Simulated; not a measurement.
C₂H₆Al (`C[CH2][AlH]`) radical. The species carries charge 0 and has multiplicity 2.

Cartesian coordinates in Å:
```
C 0.340 -0.903 0.105
C 0.410 0.618 0.234
Al -1.192 1.575 -0.422
H -0.498 -1.320 0.670
H 1.251 -1.388 0.473
H 0.205 -1.215 -0.934
H 0.578 0.915 1.277
H 1.276 1.016 -0.310
H -2.370 0.702 -1.093
```

List the harmonic frequencies (cm⁻¹, unscaled) at PBE0-D4/def2-TZVP. (An estimate is asked.)

The calculation gave: 41i, 195, 197, 539, 556, 600, 911, 956, 1029, 1197, 1245, 1405, 1432, 1486, 1497, 1803, 3022, 3031, 3058, 3093, 3111.

Is this a minimum?

No: 1 imaginary mode, so it is a saddle point.

Wall-clock time of a run on this molecule: PBE0-D4/def2-TZVP vibrational analysis, 86 s. It ran on 2 threads of AMD EPYC 7R13. Shared host; development build.
